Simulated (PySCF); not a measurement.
Run times of cluster calculations

Single jobs in PySCF with density fitting, those on clusters of several parts including the runs of the parts alone, on shared hosts, each launched as `OMP_NUM_THREADS=1 python cluster_run.py task.json out`; times are rough.

| system (of a reaction: its main species) | parts or species | job | basis functions | threads × CPU | wall time | peak memory (GiB) |
| --- | --- | --- | --- | --- | --- | --- |
| formic acid and water | 2 | core levels, SCAN, 3 core holes | 107 | 1 × AMD EPYC 9R45 96-Core | 5.7 s | 0.51 |
| Si4H11N | 1 | core levels, SCAN, 5 core holes | 183 | 1 × AMD EPYC 9R45 96-Core | 25 s | 0.71 |
| formic acid and water | 2 | NMR shieldings, PBE0/pcSseg-2, charges and field gradients | 200 | 1 × AMD EPYC 9R45 96-Core | 9.7 s | 0.92 |
| SiBH5O3 | 1 | excited states, CAM-B3LYP/def2-SVPD, 6 singlets, 2 triplets, polarisability, ionisation by delta-SCF | 153 | 1 × AMD EPYC 9R45 96-Core | 39 s | 0.77 |
| ammonia and carbon monoxide | 2 | interaction energy with counterpoise and decomposition, PBE0-D3(BJ)/def2-TZVPD | 141 | 1 × AMD EPYC 9R45 96-Core | 3 s | 0.62 |

| system (of a reaction: its main species) | parts or species | job | basis functions | threads × CPU |
| --- | --- | --- | --- | --- |
| borane and phosphine | 2 | vibrations by differences of gradients, PBE0-D3(BJ)/def2-TZVPD | 134 | 1 × AMD EPYC 9R45 96-Core |
| silicon tetrafluoride and carbon monoxide | 2 | vibrations by differences of gradients, PBE0-D3(BJ)/def2-SVPD | 159 | 1 × AMD EPYC 9R45 96-Core |
| aluminium trichloride and bromide | 2 | CCSD(T) and MP2 interaction energies, CCSD(T) in aug-cc-pVDZ, MP2 up to aug-cc-pVQZ | 429 | 1 × AMD EPYC 9R45 96-Core |

(1) Estimate wall time and peak memory of the jobs in the second table.

Answers

(1) borane and phosphine, vibrations by differences of gradients: 2 min, 0.7 GiB; silicon tetrafluoride and carbon monoxide, vibrations by differences of gradients: 4.2 min, 0.79 GiB; aluminium trichloride and bromide, CCSD(T) and MP2 interaction energies: 4.5 min, 2.4 GiB.
